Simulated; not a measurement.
Bulk modulus (GPa) of 28 elemental solids other than molecular ones, computed with r²SCAN (plane waves, PAW) and with HSE06 (PAW). The set holds measured phases with no doubt noted on the run or the magnetic state but for the caveats below. 1 more of the class has both values but isn't in it, for one of these reasons: built or high-temperature cells, doubts on the run or the magnetic state, unlike cells, values of zero, layered or molecular crystals. Solids without a value at one level (not run, failed, or a magnetic order lost), or held back for tests, aren't counted.

All rows, in order of the shift (worked out from unrounded values):

| solid | r²SCAN | HSE06 | shift (%) |
|---|---|---|---|
| fcc Cu | 162 | 129 | -21 |
| fcc Ni | 218 | 180 | -17.4 |
| fcc Ag | 104 | 86.5 | -16.6 |
| fcc Al | 92.8 | 82.6 | -11.0 |
| fcc Pd | 185 | 175 | -5.3 |
| bcc Ba | 8.39 | 7.98 | -4.9 |
| fcc Au | 154 | 146 | -4.8 |
| fcc Pb | 43.7 | 42.2 | -3.6 |
| fcc Ca | 17.9 | 17.3 | -3.6 |
| bcc Fe | 170 | 166 | -2.5 |
| fcc Sr | 11.7 | 11.5 | -2.2 |
| bcc Na | 7.66 | 7.53 | -1.7 |
| bcc Ta | 201 | 198 | -1.4 |
| bcc K | 3.44 | 3.47 | +0.9 |
| diamond-structure Si | 96.9 | 98.3 | +1.5 |
| grey tin (α-Sn) | 42.9 | 43.7 | +1.7 |
| fcc Pt | 271 | 277 | +1.9 |
| diamond-structure Ge | 70.8 | 72.5 | +2.4 |
| bcc Li | 13.1 | 13.4 | +2.5 |
| bcc Rb | 2.64 | 2.70 | +2.5 |
| fcc Rh | 282 | 291 | +3.2 |
| bcc Nb | 173 | 180 | +3.6 |
| bcc Cs | 1.85 | 1.92 | +4.0 |
| diamond | 451 | 470 | +4.2 |
| bcc W | 320 | 335 | +4.7 |
| fcc Ir | 377 | 397 | +5.4 |
| bcc V | 194 | 207 | +6.9 |
| bcc Mo | 271 | 293 | +8.0 |

The shift from r²SCAN to HSE06 has a median of +1.2 %, and eight in ten lie between -12.6 % and +4.9 %; HSE06 is the larger in 15 of 28. Each level is at its own cell, so the shift holds the change of volume too.

The program's runs of these crystals have no spin polarisation, but for bcc Fe, fcc Ni. A magnetic state wasn't tried for fcc Pd, bcc V, fcc Pt, fcc Rh with meta-GGA or hybrid levels, which favour moments.

Density-functional runs with spin start from parallel moments for bcc Fe, parallel moments for fcc Ni.

Spin–orbit coupling is left out, also for the solids with elements from indium on (bcc Ta, fcc Pt, bcc Ba, grey tin (α-Sn), bcc W, fcc Ir, bcc Cs, fcc Pb, fcc Au); its size isn't shown.

Each level is taken at its own relaxed cell. The program's density-functional and Hartree–Fock values are scalar-relativistic unless marked +SOC, with PAW data made under PBE.
